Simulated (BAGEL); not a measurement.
# UHF/aug-cc-pVDZ (density fitting with svp-jkfit) run of MgCl (SMILES [Mg][Cl])

Aim: the vertical electron affinity of MgCl at UHF/aug-cc-pVDZ (density fitting with svp-jkfit), from 2 runs. 

The calculation is run with BAGEL 1.2.2.

7 further runs of the same task are left out: 5 that didn't finish, 2 set aside as unsound or not needed.

## 1. Starting point

MgCl: 2 atoms, total charge 0, spin state doublet. SMILES: `[Mg][Cl]`. Geometry: relaxed at PBE0-D4/def2-TZVP.

Bond lengths: Mg1–Cl2 2.210 Å.

## 2. The energy at UHF/aug-cc-pVDZ (density fitting with svp-jkfit)

input.json

```json
{ "bagel" : [

{
  "title" : "molecule",
  "basis" : "aug-cc-pvdz.json",
  "df_basis" : "svp-jkfit",
  "geometry" : [
    { "atom" : "Mg", "xyz" : [  1.80525537, -0.69031695,  0.89818683 ] },
    { "atom" : "Cl", "xyz" : [ -1.74969742,  0.57674441, -0.89043895 ] }
  ]
},
{ "title" : "uhf", "nopen" : 1, "multipole" : 2 },
{ "title" : "print", "file" : "orbitals.molden", "orbitals" : true }

]}
```

The basis set aug-cc-pVDZ is read from a file made from the Basis Set Exchange's data (not shown).

Command:

```
$ BAGEL_NUM_THREADS=1 BAGEL input.json > input.out
```

Standard output:

```text
* using 1 threads per process

  ===============================================================
  ===============================================================

  *** Geometry ***

  { "atom" : "Mg", "xyz" : [      1.805255,     -0.690317,      0.898187 ] },
  { "atom" : "Cl", "xyz" : [     -1.749697,      0.576744,     -0.890439 ] },

  Number of auxiliary basis functions:      240

  Since a DF basis is specified, we compute 2- and 3-index integrals:
    o Being stored without compression. Storage requirement is 0.006 GB

  Number of basis functions:       54
  Number of electrons      :       29

    * METHOD: MOLECULE                             0.03

  *** Open-shell HF ***

  === Nuclear Repulsion ===
    48.8458973172

      * DIIS with orbital gradients will be used.

  === UHF iteration (aug-cc-pvdz.json) ===
      0       -659.08259261          0.02468001           0.01
      1       -659.16637851          0.01208472           0.01
      2       -659.18239914          0.00454778           0.01
      3       -659.18544232          0.00134714           0.01
      4       -659.18622691          0.00021307           0.01
      5       -659.18625397          0.00005187           0.01
      6       -659.18625686          0.00001125           0.01
      7       -659.18625723          0.00000562           0.01
      8       -659.18625737          0.00000255           0.01
      9       -659.18625739          0.00000107           0.01
     10       -659.18625739          0.00000030           0.01
     11       -659.18625739          0.00000007           0.01
     12       -659.18625739          0.00000002           0.01
     13       -659.18625739          0.00000001           0.01
    * SCF iteration converged.

    * S^2 (UHF) is 0.7509

    * Permanent dipole moment:
           (   -1.174672,     0.418678,    -0.591020) a.u.

    * Permanent second moment (around the center of charge):
          Qxx   -19.021680
          Qxy     0.718464
          Qyy   -17.261985
          Qxz    -1.014208
          Qyz     0.361485
          Qzz   -17.516193

    * METHOD: UHF                                  0.23

    * METHOD: PRINT                                0.00

  ===============================================================
```

It took 0.52 s on 1 thread of Intel Xeon 6975P-C (Granite Rapids), shared host.

## 3. The singlet anion, same level

hf.json

```json
{ "bagel": [

{
  "title": "molecule",
  "basis": "aug-cc-pvdz.json",
  "df_basis": "svp-jkfit",
  "angstrom": false,
  "geometry": [
    { "atom": "Mg", "xyz": [  1.80525537, -0.69031695,  0.89818683 ] },
    { "atom": "Cl", "xyz": [ -1.74969742,  0.57674441, -0.89043895 ] }
  ]
},
{
  "title": "hf",
  "charge": -1,
  "multipole": 2
},
{
  "title": "print",
  "file": "orbitals.molden",
  "orbitals": true
}

]}
```

The basis set aug-cc-pVDZ is read from a file made from the Basis Set Exchange's data (not shown).

Command:

```
$ BAGEL_NUM_THREADS=1 BAGEL hf.json > hf.out
```

Standard output:

```text
* using 1 threads per process

  ===============================================================
  ===============================================================

  *** Geometry ***

  { "atom" : "Mg", "xyz" : [      1.805255,     -0.690317,      0.898187 ] },
  { "atom" : "Cl", "xyz" : [     -1.749697,      0.576744,     -0.890439 ] },

  Number of auxiliary basis functions:      240

  Since a DF basis is specified, we compute 2- and 3-index integrals:
    o Being stored without compression. Storage requirement is 0.006 GB

  Number of basis functions:       54
  Number of electrons      :       29

    * METHOD: MOLECULE                             0.03

  *** RHF ***

  === Nuclear Repulsion ===
    48.8458973172

      * DIIS with orbital gradients will be used.

  === RHF iteration (aug-cc-pvdz.json) ===
      0       -659.07028296          0.01384057           0.01
      1       -659.18181914          0.00684745           0.01
      2       -659.20356005          0.00149349           0.01
      3       -659.20614358          0.00027585           0.01
      4       -659.20628524          0.00011012           0.01
      5       -659.20630198          0.00002344           0.01
      6       -659.20630327          0.00000460           0.01
      7       -659.20630335          0.00000161           0.01
      8       -659.20630336          0.00000059           0.01
      9       -659.20630336          0.00000016           0.01
     10       -659.20630336          0.00000005           0.01
     11       -659.20630336          0.00000002           0.01
     12       -659.20630336          0.00000000           0.01
    * SCF iteration converged.

    * Permanent dipole moment:
           (    1.833467,    -0.653487,     0.922484) a.u.

    * Permanent second moment (around the center of charge):
          Qxx   -39.757313
          Qxy     4.434448
          Qyy   -28.896259
          Qxz    -6.259814
          Qyz     2.231132
          Qzz   -30.465266

    * METHOD: HF                                   0.12

    * METHOD: PRINT                                0.00

  ===============================================================
```

It took 0.42 s on 1 thread of Intel Xeon 6975P-C (Granite Rapids), shared host.

## 4. Summary of results

Level: UHF/aug-cc-pVDZ (density fitting with svp-jkfit).

| quantity | value |
| --- | --- |
| doublet MgCl: total energy | -659.18626 Eh |
| doublet MgCl: dipole moment | 3.51 D |
| doublet MgCl: ⟨S²⟩ | 0.751 |
| singlet anion: total energy | -659.20630 Eh |
| singlet anion: HOMO energy | -1.18 eV |
| singlet anion: LUMO energy | 3.02 eV |
| singlet anion: HOMO–LUMO gap (to an unbound level, set by the basis) | 4.20 eV |
| vertical electron affinity (to the singlet anion) | 0.545 eV |

In words: At fixed nuclei the extra electron is bound by 0.55 eV (52.6 kJ/mol).
